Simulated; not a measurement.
Ideal-gas functions of C₃H₃NO (`c1cocn1`) at 400 K and 1 bar, from a frequency run at PBE0-D4/def2-TZVP.

Molar mass 69.06 g/mol, point group Cs (symmetry number 1), electronic degeneracy 1, moments of inertia 49.56, 51.564, 101.124 u Å². Harmonic wavenumbers (cm⁻¹, unscaled): 636, 673, 776, 859, 892, 922, 938, 1095, 1119, 1157, 1191, 1277, 1379, 1554, 1601, 3277, 3285, 3313.

Use S(trans) = R[1.5 ln M + 2.5 ln T − 1.1517]; rotational temperatures θ = 24.2544 K / I; S(rot) = R[ln(√π/σ · √(T³/θAθBθC)) + 1.5]; for each mode x = 1.438777 ν̃/T, S = R[x/(eˣ − 1) − ln(1 − e⁻ˣ)] and H = RT x/(eˣ − 1); 1 cm⁻¹ = 0.0119627 kJ/mol; R = 8.31446 J/(mol·K).

By hand: the entropy, in J/(mol·K).

Translation 167.8. Rotation: θ = 0.4894, 0.4704, 0.2398 K, giving 104.0. Vibration, mode by mode: 3.04, 2.74, 2.04, 1.61, 1.47, 1.35, 1.28, 0.81, 0.76, 0.68, 0.61, 0.47, 0.35, 0.21, 0.18, 0.00, 0.00, 0.00, in all 17.6. Electronic 0.0. Sum 289.4 J/(mol·K).

By hand: H − E and G − E in kJ/mol, counted from the electronic energy.

Zero-point energy ½ × 25944 × 0.0119627 = 155.2; thermal vibration 5.3; translation, rotation and pV give 4 RT = 13.3. H − E = 173.8 kJ/mol, and G − E = 173.8 − 400 × 289.4/1000 = 58.0 kJ/mol.

Vibration gives 6 % of the entropy.

Wall-clock times of runs on this molecule (8 atoms): PBE0-D4/def2-TZVP relaxation, 20 s; PBE0-D4/def2-TZVP vibrational analysis, 1.9 min. They ran on 2 threads (processor not recorded). The program was a development build.
